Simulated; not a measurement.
Bulk modulus B0 (GPa) of solids drawn from the class of oxides, at two levels: PBE (plane waves, PAW), and LDA (plane waves, PAW).

```
solid                               PBE  LDA  shift (%)
---------------------------------  ----  ---  ---------
cubic perovskite BaZrO3             150  175      +16.7
corundum Ga2O3 (metastable phase)   199  238      +19.6
cuprite Ag2O                       70.2  103        +47
cubic perovskite BaHfO3             155  183      +18.1
rock-salt MgO                       149  172      +15.4
rutile PbO2                         106  140        +32
rock-salt CdO                       126  163        +29
rutile TiO2                         202  242      +19.8
hematite (α-Fe2O3)                  170  279        +64
cubic perovskite KTaO3              188  218      +16.0
```

The shifts run from +15.4 % to +64 %, with a median of +19.7 %.

Over all 10 rows LDA is the larger in 10.

The program's runs of these crystals have no spin polarisation, but for hematite (α-Fe2O3).

Density-functional runs with spin start from opposed moments for hematite (α-Fe2O3). Its LDA run ends as a metal, while its PBE run keeps a gap as the real antiferromagnetic insulator does. Its +64 % therefore compares two different electronic states and isn't a plain stiffening by the functional.

Spin–orbit coupling is left out, also for the solids with elements from indium on (cubic perovskite BaZrO3, cubic perovskite BaHfO3, rutile PbO2, cubic perovskite KTaO3); its size isn't shown.

Each level is taken at its own relaxed cell. Caveats: the gap of the solid is closed in this run (PBE: cuprite Ag2O, rock-salt CdO; LDA: rock-salt CdO, hematite (α-Fe2O3)). The program's density-functional and Hartree–Fock values are scalar-relativistic unless marked +SOC, with PAW data made under PBE.
